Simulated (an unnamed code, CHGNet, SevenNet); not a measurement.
**How the lattice parameter a of PdS (P4₂/m, No. 84) moves with the method**

No measured value is used here.

```csv
level (code),value (Å)
CHGNet 0.3.0 (CHGNet),6.493
SevenNet-0 (SevenNet),[?]
SevenNet-l3i5 (SevenNet),6.525
LDA (unnamed code),6.350
PBE (unnamed code),6.511
PBEsol (unnamed code),[?]
```

Fill in the missing entries.


- SevenNet-0 (SevenNet), value (Å): 6.517
- PBEsol (unnamed code), value (Å): 6.404

Cutoffs and k meshes differ between the levels. The unnamed code's density-functional and Hartree–Fock values are scalar-relativistic unless marked +SOC, with PAW data made under PBE.

Machine-learned potentials (CHGNet 0.3.0, SevenNet-0, SevenNet-l3i5) are trained on DFT data, which may include these solids.
